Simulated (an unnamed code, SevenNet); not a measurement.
# InSe (R3m, No. 160): properties by level of theory

| level (code) | lattice constant a (Å) | lattice parameter c (Å) |
|---|---|---|
| SevenNet-0 (SevenNet) | ___ | 29.395 |
| PBE-D3(BJ) (unnamed code) | 4.037 | 24.907 |
| PBE-D4 (unnamed code) | ___ | 24.847 |

Task: Complete the blanks.

Result: 
- SevenNet-0 (SevenNet), lattice constant a (Å): 4.084
- PBE-D4 (unnamed code), lattice constant a (Å): 4.034

The unnamed code's density-functional and Hartree–Fock values are scalar-relativistic unless marked +SOC, with PAW data made under PBE.
